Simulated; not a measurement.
CH₄AlN, SMILES N=[CH][AlH2]: a ladder of basis sets, run with an electronic-structure code through its Python package.

`basis_ch4aln.py`
```python
# -*- coding: utf-8 -*-
import dft

geometry_ang = [
    ("N", (-1.4199, -0.7004, -0.0089)),
    ("C", (-0.4008, -0.1878, -0.5444)),
    ("Al", (1.0183, 0.4724, 0.5998)),
    ("H", (-2.1594, -0.9911, -0.6208)),
    ("H", (-0.2805, -0.1526, -1.6401)),
    ("H", (0.8898, 0.4318, 2.2002)),
    ("H", (2.4137, 1.0598, -0.0315)),
]
ch4aln = dft.Crystal.molecule()
for symbol, xyz in geometry_ang:
    ch4aln = ch4aln.atom(symbol, xyz)

calculation = (
    ch4aln.calculation()
    .correlation("mp2", electrons="valence")
    .accuracy("medium")
)

energies = {}
for basis in ["cc-pVDZ", "cc-pVTZ"]:
    report = calculation.basis(gaussian=basis).run().report
    size = report["n_frozen"] + report["n_occupied"][0] + report["n_virtual"][0]
    energies[basis] = (report["reference_energy_ev"] / 27.211386246, report["free_energy_ev"] / 27.211386246)
    print(f"{basis:14s} {size:4d} orbitals  reference {energies[basis][0]:14.6f} Ha  total {energies[basis][1]:14.6f} Ha")

small, large = (energies[b][1] - energies[b][0] for b in ("cc-pVDZ", "cc-pVTZ"))
limit = (3 ** 3 * large - 2 ** 3 * small) / (3 ** 3 - 2 ** 3)
print(f"correlation energy: {small:.6f} and {large:.6f} Ha, extrapolated {limit:.6f} Ha")
print(f"share caught by the larger set: {100 * large / limit:.1f} %")
```

How far does the total energy move along this ladder of basis sets?

Against cc-pVDZ: cc-pVTZ -122.7 mHa. The last step alone is -122.67 mHa. From the first set to the last the time grows from 0.5 to 2.0 s.

What the script printed:

```console
$ python basis_ch4aln.py
cc-pVDZ          66 orbitals  reference    -336.516515 Ha  total    -336.875057 Ha
cc-pVTZ         150 orbitals  reference    -336.556562 Ha  total    -336.997723 Ha
correlation energy: -0.358542 and -0.441161 Ha, extrapolated -0.475948 Ha
share caught by the larger set: 92.7 %
```

What to keep in mind:
- These settings explore the input space; basis and method may be short of convergence.
- The geometry is a force-field or estimated start, not a minimum of this method, and the last set is no limit. Much of the fall in a total is atomic energy, which cancels in bond and reaction energies.
- Inner cores stay frozen, so this is valence correlation.
- For Al to Cl the sets with a tight d function, cc-pV(X+d)Z, are usual.
- An extrapolation from small basis sets is rough.
- It ran for 3 s on 1 thread of Arm Neoverse V1 (shared host), peak memory 0.27 GiB.
